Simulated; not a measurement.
Input:

Input:
```yaml
crystal:
  periodic: [false, false, false]
  atoms:
    - {symbol: C, position_ang: [0.00819413, 0.01326082, -1.13371283]}
    - {symbol: Cl, position_ang: [-0.00477402, -0.00772595, 0.66051769]}
    - {symbol: H, position_ang: [0.01747178, 1.04777215, -1.46340501]}
    - {symbol: H, position_ang: [0.89974992, -0.50396843, -1.47517859]}
    - {symbol: H, position_ang: [-0.88522815, -0.49202752, -1.48794019]}
basis:
  gaussian:
    orbitals: def2-SVPD
magnetization: {spin_polarized: true, initial_magnetization: 2}
correlation: {method: ccsd_t, electrons: outside_noble_gas}
```

Question: What final total energy does it print?

Answer: -499.03200 Eh (CCSD(T)/def2-SVPD, unrestricted reference). This is the triplet of methyl chloride at the geometry of its closed-shell ground state, so an excited state. The basis has 71 functions.
